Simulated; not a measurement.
Molecule: sum formula Si$_{4}$H$_{9}$Cl, charge 0, multiplicity 1. 
Coordinates optimised at B3LYP-D3(BJ)/def2-TZVP:
```xyz
14

Si    -2.2998     0.6329    -1.0620
Si    -1.2449    -1.3807    -0.4903
Si     0.0847    -1.0368     1.4106
Si     1.3501     0.8995     1.0505
Cl     2.1503     0.7802    -0.8671
H     -3.1613     0.4704    -2.2578
H     -3.1390     1.0919     0.0722
H     -1.2757     1.6671    -1.3396
H     -0.3803    -1.8353    -1.6065
H     -2.2583    -2.4328    -0.2202
H     -0.7682    -0.8261     2.6093
H      0.9903    -2.1843     1.6681
H      2.4778     1.0693     1.9934
H      0.4975     2.1084     1.0974
```


Wanted: enthalpy of formation at 298 K (from the atomisation energy, B3LYP-D3(BJ)/def2-TZVP harmonic zero-point and thermal terms from the program, and the atoms' enthalpies of formation in the G2/97 table, which holds older values for B and Si; no spin-orbit terms, and no core term in the frozen-core levels), in kJ/mol. Valence correlation only, unless marked. UHF or UKS for open shells. Spin-orbit coupling is left out. Non-relativistic unless marked X2C. The coupled-cluster limit lacks core correlation, which all-electron functionals hold. CBS marks a two-point X^-3 extrapolation of the correlation energy; Hartree-Fock from the larger set.

```
level                               program  enthalpy of formation at 298 K (kJ/mol)
---------------------------  --------------  ---------------------------------------
HF/aug-cc-pV(Q+d)Z                  unnamed                                    894.8
LC-wPBE-D4/def2-TZVPD       unnamed + dftd4                                    -29.9
B2GP-PLYP-D3(BJ)/def2-TZVPD  unnamed + dftd3                                      5.2
B2PLYP-D3(BJ)/def2-TZVPD    unnamed + dftd3                                      8.3
```

Question: What does CCSD(T)/CBS(cc-pV(T+d)Z,cc-pV(Q+d)Z) give?

Answer: -68.9 kJ/mol
